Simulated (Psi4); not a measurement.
# [AlH4]− (SMILES [H][Al-]([H])([H])[H]): levels of theory compared

Wanted: a comparison of 3 runs (HF/def2-SVP, B3LYP/6-31G*, TPSS/pcseg-1) of [AlH4]−. 

Program for the calculation: Psi4 1.11.

3 further runs of the same task are left out: 3 set aside as unsound or not needed.

## 1. The molecule

[AlH4]−: 5 atoms, total charge -1, spin state singlet. SMILES: `[H][Al-]([H])([H])[H]`. The shape comes from GFN2-xTB, which is rough for such elements, and wasn't checked as a minimum.

Bond lengths: Al1–H2 1.627 Å, Al1–H3 1.628 Å, Al1–H4 1.628 Å, Al1–H5 1.628 Å. Angles: H2–Al1–H3 109.3°, H2–Al1–H4 109.4°, H2–Al1–H5 109.6°, H3–Al1–H4 109.3°, H3–Al1–H5 109.5°, H4–Al1–H5 109.6°.

## 2. Energy and gradient at HF/def2-SVP (run 1)

alh4.json reads:

```json
{
 "schema_name": "qcschema_input",
 "schema_version": 1,
 "molecule": {
  "schema_name": "qcschema_molecule",
  "schema_version": 2,
  "symbols": ["Al", "H", "H", "H", "H"],
  "geometry": [-0.0027401, -0.0020409, -1.89e-05, 0.02430188, -0.03650951, 3.07471669, 2.89135656, 0.02456644, -1.04479178, -1.46247795, 2.52112142, -0.98292215, -1.45044039, -2.50713744, -1.04700276],
  "molecular_charge": -1,
  "molecular_multiplicity": 1,
  "fix_symmetry": "c1",
  "fix_com": true,
  "fix_orientation": true
 },
 "driver": "gradient",
 "model": {
  "method": "scf",
  "basis": "def2-SVP"
 },
 "keywords": {
  "reference": "rhf",
  "puream": true,
  "e_convergence": 1e-09,
  "d_convergence": 1e-08,
  "scf_type": "pk",
  "scf_properties": ["MULLIKEN_CHARGES", "WIBERG_LOWDIN_INDICES", "LOWDIN_CHARGES"]
 }
}
```

On the command line:

```console
psi4 --qcschema alh4.json -n 1 --memory 1600MB
```

stdout:

```text
[...]
  Running in c1 symmetry.
[...]
  Nuclear repulsion =   18.097726279675012
[...]
  Multiplicity = 1
[...]
  Nalpha       = 9
  Nbeta        = 9
[...]
    Number of basis functions: 38
[...]
   @RHF iter   1:  -244.13767900434931   -6.93782e-01   3.20649e-03 DIIS/ADIIS
[...]
   @RHF iter   8:  -244.15761754113191   -8.52651e-13   1.29277e-09 DIIS
[...]
  @RHF Final Energy:  -244.15761754113191
   => Energetics <=
    Nuclear Repulsion Energy =             18.0977262796750118
    One-Electron Energy =                -379.3778700126134709
    Two-Electron Energy =                 117.1225261918065854
    Total Energy =                       -244.1576175411319127
[...]
 Multipole Moments:
 ------------------------------------------------------------------------------------
     Multipole            Electronic (a.u.)      Nuclear  (a.u.)        Total (a.u.)
 ------------------------------------------------------------------------------------
 L = 1.  Multiply by 2.5417464519 to convert [e a0] to [Debye]
 Dipole X            :          0.0290568           -0.0328812           -0.0038244
 Dipole Y            :          0.0218491           -0.0244908           -0.0026417
 Dipole Z            :          0.0006475           -0.0002457            0.0004018
 Magnitude           :                                                    0.0046654
[...]
  Mulliken Charges: (a.u.)
   Center  Symbol    Alpha    Beta     Spin     Total
       1    AL     6.20562  6.20562  0.00000  0.58875
       2     H     0.69855  0.69855  0.00000 -0.39710
       3     H     0.69862  0.69862  0.00000 -0.39725
       4     H     0.69859  0.69859  0.00000 -0.39718
       5     H     0.69861  0.69861  0.00000 -0.39722
   Total alpha =  9.00000, Total beta =  9.00000, Total charge = -1.00000
  Lowdin Charges: (a.u.)
   Center  Symbol    Alpha    Beta     Spin     Total
       1    AL     6.48139  6.48139  0.00000  0.03721
[...]
  -Total Gradient:
     Atom            X                  Y                   Z
    ------   -----------------  -----------------  -----------------
       1       -0.000318918488    -0.000167472725     0.000140874641
       2        0.000078027609     0.000157150824    -0.005135984864
       3       -0.004633868086     0.000078613670     0.001734159851
       4        0.002529011429    -0.004001363540     0.001623221565
       5        0.002345747537     0.003933071771     0.001637728807
[...]
```

The result, in JSON:

```text
{
 "driver": "gradient",
 "model": {
  "method": "scf",
  "basis": "def2-SVP"
 },
 "success": true,
 "return_result": [-0.0003189184880908558, -0.00016747272543824647, 0.00014087464132059936, 7.80276087579048e-05, 0.00015715082384809217, -0.0051359848635075395, -0.004633868086365983, 7.861367013157323e-05, 0.0017341598507727152, 0.002529011428528953, -0.004001363539851713, 0.0016232215646211773, 0.0023457475371708794, 0.0039330717713086105, 0.0016377288067961626],
 "properties": {
  "calcinfo_nbasis": 38,
  "calcinfo_nmo": 38,
  "calcinfo_nalpha": 9,
  "calcinfo_nbeta": 9,
  "calcinfo_natom": 5,
  "nuclear_repulsion_energy": 18.097726279675012,
  "return_energy": -244.1576175411319,
  "return_gradient": [-0.0003189184880908558, -0.00016747272543824647, 0.00014087464132059936, 7.80276087579048e-05, 0.00015715082384809217, -0.0051359848635075395, -0.004633868086365983, 7.861367013157323e-05, 0.0017341598507727152, 0.002529011428528953, -0.004001363539851713, 0.0016232215646211773, 0.0023457475371708794, 0.0039330717713086105, 0.0016377288067961626],
  "scf_one_electron_energy": -379.37787001261347,
  "scf_two_electron_energy": 117.12252619180659,
  "scf_dipole_moment": [-0.0038244239033556338, -0.0026417110974275015, 0.00040176003661196447],
  "scf_total_energy": -244.1576175411319,
  "scf_total_gradient": [-0.0003189184880908558, -0.00016747272543824647, 0.00014087464132059936, 7.80276087579048e-05, 0.00015715082384809217, -0.0051359848635075395, -0.004633868086365983, 7.861367013157323e-05, 0.0017341598507727152, 0.002529011428528953, -0.004001363539851713, 0.0016232215646211773, 0.0023457475371708794, 0.0039330717713086105, 0.0016377288067961626],
  "scf_iterations": 8
 }
}
```

It took 2.6 s on 1 thread of AMD EPYC 7R43 (Zen 3), shared host; peak memory 0.19 GiB.

## 3. Energy and forces at B3LYP/6-31G(d) (Cartesian functions) (run 2)

alh4.json reads:

```json
{
  "schema_name": "qcschema_input",
  "schema_version": 1,
  "molecule": {
    "schema_name": "qcschema_molecule",
    "schema_version": 2,
    "symbols": ["Al", "H", "H", "H", "H"],
    "geometry": [-0.0027401, -0.0020409, -1.89e-05, 0.02430188, -0.03650951, 3.07471669, 2.89135656, 0.02456644, -1.04479178, -1.46247795, 2.52112142, -0.98292215, -1.45044039, -2.50713744, -1.04700276],
    "molecular_charge": -1,
    "molecular_multiplicity": 1,
    "fix_symmetry": "c1",
    "fix_com": true,
    "fix_orientation": true
  },
  "driver": "gradient",
  "model": {
    "method": "b3lyp",
    "basis": "6-31G*"
  },
  "keywords": {
    "puream": false,
    "e_convergence": 1e-09,
    "d_convergence": 1e-08,
    "scf_type": "pk",
    "dft_radial_points": 99,
    "dft_spherical_points": 590
  }
}
```

On the command line:

```console
psi4 --qcschema alh4.json -n 1 --memory 1600MB
```

stdout:

```text
[...]
  Running in c1 symmetry.
[...]
  Nuclear repulsion =   18.097726279675012
[...]
  Multiplicity = 1
[...]
  Nalpha       = 9
  Nbeta        = 9
[...]
    Number of basis functions: 27
[...]
   @RKS iter   1:  -244.78119600205747   -4.85362e-01   8.81682e-03 DIIS/ADIIS
[...]
   @RKS iter   8:  -244.85072959981466    5.96856e-13   2.49426e-09 DIIS
[...]
    Orbital Energies [Eh]
    ---------------------
    Doubly Occupied:
       1A    -55.784265     2A     -3.874293     3A     -2.427025
       4A     -2.427019     5A     -2.427012     6A     -0.198454
       7A     -0.068773     8A     -0.068544     9A     -0.068326
[...]
  @RKS Final Energy:  -244.85072959981466
   => Energetics <=
    Nuclear Repulsion Energy =             18.0977262796750118
    One-Electron Energy =                -379.5059554849838719
    Two-Electron Energy =                 132.9497731207651725
    DFT Exchange-Correlation Energy =     -16.3922735152709507
    Empirical Dispersion Energy =           0.0000000000000000
    VV10 Nonlocal Energy =                  0.0000000000000000
    Total Energy =                       -244.8507295998146560
[...]
 Multipole Moments:
 ------------------------------------------------------------------------------------
     Multipole            Electronic (a.u.)      Nuclear  (a.u.)        Total (a.u.)
 ------------------------------------------------------------------------------------
 L = 1.  Multiply by 2.5417464519 to convert [e a0] to [Debye]
 Dipole X            :          0.0302576           -0.0328812           -0.0026236
 Dipole Y            :          0.0227464           -0.0244908           -0.0017444
 Dipole Z            :          0.0006613           -0.0002457            0.0004156
 Magnitude           :                                                    0.0031779
[...]
  -Total Gradient:
     Atom            X                  Y                   Z
    ------   -----------------  -----------------  -----------------
       1       -0.000265079264    -0.000125604686     0.000144804304
       2        0.000058086317     0.000132745248    -0.004693303827
       3       -0.004221138295     0.000059911689     0.001572766288
       4        0.002292197970    -0.003660604733     0.001478291073
       5        0.002136056522     0.003593626938     0.001497603308
[...]
```

The result, in JSON:

```text
{
 "driver": "gradient",
 "model": {
  "method": "b3lyp",
  "basis": "6-31G*"
 },
 "success": true,
 "return_result": [-0.0002650792638382704, -0.00012560468581702928, 0.0001448043040921665, 5.8086316870163625e-05, 0.00013274524772782543, -0.004693303826681136, -0.004221138295056326, 5.991168865033842e-05, 0.0015727662878591113, 0.0022921979696220174, -0.0036606047331794733, 0.0014782910729815163, 0.0021360565219420424, 0.003593626938296457, 0.0014976033082951846],
 "properties": {
  "calcinfo_nbasis": 27,
  "calcinfo_nmo": 27,
  "calcinfo_nalpha": 9,
  "calcinfo_nbeta": 9,
  "calcinfo_natom": 5,
  "nuclear_repulsion_energy": 18.097726279675012,
  "return_energy": -244.85072959981466,
  "return_gradient": [-0.0002650792638382704, -0.00012560468581702928, 0.0001448043040921665, 5.8086316870163625e-05, 0.00013274524772782543, -0.004693303826681136, -0.004221138295056326, 5.991168865033842e-05, 0.0015727662878591113, 0.0022921979696220174, -0.0036606047331794733, 0.0014782910729815163, 0.0021360565219420424, 0.003593626938296457, 0.0014976033082951846],
  "scf_one_electron_energy": -379.5059554849839,
  "scf_two_electron_energy": 132.94977312076517,
  "scf_xc_energy": -16.39227351527095,
  "scf_dipole_moment": [-0.002623639076323736, -0.0017444094358714628, 0.00041562963310945444],
  "scf_total_energy": -244.85072959981466,
  "scf_total_gradient": [-0.0002650792638382704, -0.00012560468581702928, 0.0001448043040921665, 5.8086316870163625e-05, 0.00013274524772782543, -0.004693303826681136, -0.004221138295056326, 5.991168865033842e-05, 0.0015727662878591113, 0.0022921979696220174, -0.0036606047331794733, 0.0014782910729815163, 0.0021360565219420424, 0.003593626938296457, 0.0014976033082951846],
  "scf_iterations": 8
 }
}
```

It took 7.8 s on 1 thread of AMD EPYC 7R43 (Zen 3), shared host; peak memory 0.44 GiB.

## 4. Energy and gradient at TPSS/pcseg-1 (run 3)

run.py reads:

```python
import numpy as np
from ase.calculators.psi4 import Psi4
from ase import Atoms

mol = Atoms(['Al', 'H', 'H', 'H', 'H'], positions=[
    [-0.001450, -0.001080, -0.000010],
    [0.012860, -0.019320, 1.627070],
    [1.530040, 0.013000, -0.552880],
    [-0.773910, 1.334120, -0.520140],
    [-0.767540, -1.326720, -0.554050],
])
calc = Psi4(atoms=mol, method='tpss', basis='pcseg-1', memory='1600MB', num_threads=1, charge=-1, multiplicity=1, label='psi4-calc', reference='rks')
calc.psi4.set_options({'puream': True, 'e_convergence': 1e-09, 'd_convergence': 1e-08, 'scf_type': 'pk', 'dft_radial_points': 99, 'dft_spherical_points': 590})
mol.calc = calc

forces = mol.get_forces()
print(f'energy: {mol.get_potential_energy():.6f} eV')
print('forces / eV A^-1')
print(np.round(forces, 5))
```

On the command line:

```console
python run.py
```

psi4-calc.dat:

```text
[...]
  Running in c1 symmetry.
[...]
  Nuclear repulsion =   18.097726282604977
[...]
  Multiplicity = 1
[...]
  Nalpha       = 9
  Nbeta        = 9
[...]
    Number of basis functions: 38
[...]
   @RKS iter   1:  -244.77162270709394   -4.11828e-01   6.94302e-03 DIIS/ADIIS
[...]
   @RKS iter   8:  -244.86456674839923   -2.67164e-12   2.08916e-09 DIIS
[...]
    Orbital Energies [Eh]
    ---------------------
    Doubly Occupied:
       1A    -55.349430     2A     -3.724786     3A     -2.295855
       4A     -2.295846     5A     -2.295838     6A     -0.165726
       7A     -0.045845     8A     -0.045619     9A     -0.045416
[...]
  @RKS Final Energy:  -244.86456674839923
   => Energetics <=
    Nuclear Repulsion Energy =             18.0977262826049774
    One-Electron Energy =                -379.5376102489100845
    Two-Electron Energy =                 136.9026067856372606
    DFT Exchange-Correlation Energy =     -20.3272895677313805
    Empirical Dispersion Energy =           0.0000000000000000
    VV10 Nonlocal Energy =                  0.0000000000000000
    Total Energy =                       -244.8645667483992270
[...]
 Multipole Moments:
 ------------------------------------------------------------------------------------
     Multipole            Electronic (a.u.)      Nuclear  (a.u.)        Total (a.u.)
 ------------------------------------------------------------------------------------
 L = 1.  Multiply by 2.5417464519 to convert [e a0] to [Debye]
 Dipole X            :         -0.0113973            0.0061317           -0.0052657
 Dipole Y            :         -0.0082388            0.0045670           -0.0036718
 Dipole Z            :          0.0004449            0.0000338            0.0004788
 Magnitude           :                                                    0.0064373
[...]
  -Total Gradient:
     Atom            X                  Y                   Z
    ------   -----------------  -----------------  -----------------
       1       -0.000256910578    -0.000119169447     0.000145528868
       2        0.000052652273     0.000132601403    -0.004909058662
       3       -0.004424612227     0.000055168564     0.001644619199
       4        0.002391577441    -0.003840202493     0.001547036330
       5        0.002237241498     0.003771732123     0.001572314835
[...]
```

On the terminal:

```text
energy: -6663.104249 eV
forces / eV A^-1
[[ 0.01321  0.00613 -0.00748]
 [-0.00271 -0.00682  0.25243]
 [ 0.22752 -0.00284 -0.08457]
 [-0.12298  0.19747 -0.07955]
 [-0.11504 -0.19395 -0.08085]]
```

Run time: 19 s. Hardware: 1 thread of AMD EPYC 7R43 (Zen 3), shared host; peak memory 0.98 GiB.

## 5. All runs side by side

| run | level | Cartesian functions | integration grid | energy (Eh) | HOMO energy (eV) | LUMO energy (eV) | HOMO–LUMO gap (eV) | wall time |
| --- | --- | --- | --- | --- | --- | --- | --- | --- |
| 1 | HF/def2-SVP | no | – | -244.157618 | -5.23 | 9.64 | 14.88 | 2.6 s |
| 2 | B3LYP/6-31G* (Cartesian functions) | yes | 99 radial × 590 angular | -244.850730 | -1.86 | 6.61 | 8.46 | 7.8 s |
| 3 | TPSS/pcseg-1 | no | 99 radial × 590 angular | -244.864567 | -1.24 | 5.48 | 6.71 | 19 s |

## 6. What came out

| quantity | value |
| --- | --- |
| run 3: total energy | -244.86457 Eh |
| run 3: HOMO energy | -1.24 eV |
| run 3: LUMO energy | 5.48 eV |
| run 3: HOMO–LUMO gap (to an unbound level, set by the basis) | 6.71 eV |
| run 3: largest force on an atom | 0.253 eV/Å |

**Reading.** The HOMO–LUMO gap runs from 6.71 eV (TPSS/pcseg-1) to 14.88 eV (HF/def2-SVP). The two ends differ in method and basis. The empty levels of an anion lie above zero and hang on the basis. Totals of different functionals can't be ranked against each other. All runs together took 29 s, the longest 19 s.
